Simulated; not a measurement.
Elastic constant C12 (GPa) of 20 transition metals, computed with LDA (plane waves, PAW) and with PBEsol (PAW). The set holds measured phases with no doubt noted on the run or the magnetic state but for the caveats below. 6 more of the class have both values but aren't in it, for one of these reasons: built or high-temperature cells, doubts on the run or the magnetic state, unlike cells, values of zero, layered or molecular crystals. Solids without a value at one level (not run, failed, or a magnetic order lost), or held back for tests, aren't counted.

All rows, in order of the shift (worked out from unrounded values):

```json
[
 {"solid": "double-hcp La", "LDA": "18.9", "PBEsol": "15.7", "shift (%)": "-16.9"},
 {"solid": "fcc Ag", "LDA": "124", "PBEsol": "105", "shift (%)": "-14.9"},
 {"solid": "fcc Ni", "LDA": "208", "PBEsol": "184", "shift (%)": "-11.8"},
 {"solid": "fcc Cu", "LDA": "166", "PBEsol": "147", "shift (%)": "-11.5"},
 {"solid": "fcc Au", "LDA": "184", "PBEsol": "164", "shift (%)": "-10.6"},
 {"solid": "bcc Fe", "LDA": "197", "PBEsol": "177", "shift (%)": "-10.2"},
 {"solid": "fcc Pd", "LDA": "205", "PBEsol": "184", "shift (%)": "-10.0"},
 {"solid": "hcp Hf", "LDA": "80.7", "PBEsol": "73.1", "shift (%)": "-9.4"},
 {"solid": "hcp Ti", "LDA": "98.6", "PBEsol": "89.4", "shift (%)": "-9.4"},
 {"solid": "hcp Zr", "LDA": "75.5", "PBEsol": "68.9", "shift (%)": "-8.7"},
 {"solid": "fcc Rh", "LDA": "225", "PBEsol": "208", "shift (%)": "-7.8"},
 {"solid": "fcc Pt", "LDA": "270", "PBEsol": "252", "shift (%)": "-6.6"},
 {"solid": "hcp Ru", "LDA": "217", "PBEsol": "203", "shift (%)": "-6.2"},
 {"solid": "hcp Co", "LDA": "206", "PBEsol": "194", "shift (%)": "-5.8"},
 {"solid": "fcc Ir", "LDA": "272", "PBEsol": "257", "shift (%)": "-5.4"},
 {"solid": "hcp Tc", "LDA": "252", "PBEsol": "240", "shift (%)": "-4.6"},
 {"solid": "hcp Os", "LDA": "252", "PBEsol": "241", "shift (%)": "-4.5"},
 {"solid": "hcp Sc", "LDA": "40.6", "PBEsol": "38.9", "shift (%)": "-4.2"},
 {"solid": "hcp Re", "LDA": "295", "PBEsol": "285", "shift (%)": "-3.2"},
 {"solid": "hcp Y", "LDA": "24.9", "PBEsol": "24.6", "shift (%)": "-1.5"}
]
```

The shift from LDA to PBEsol has a median of -8.3 %, and eight in ten lie between -12.1 % and -4.1 %; PBEsol is the larger in 0 of 20. Each level is at its own cell, so the shift holds the change of volume too.

The program's runs of these crystals have no spin polarisation, but for bcc Fe, hcp Co, fcc Ni.

Density-functional runs with spin start from parallel moments for bcc Fe, parallel moments for hcp Co, parallel moments for fcc Ni.

Spin–orbit coupling is left out, also for the solids with elements from indium on (fcc Pt, hcp Os, double-hcp La, fcc Ir, hcp Re, hcp Hf, fcc Au); its size isn't shown.

Each level is taken at its own relaxed cell. The program's density-functional and Hartree–Fock values are scalar-relativistic unless marked +SOC, with PAW data made under PBE.
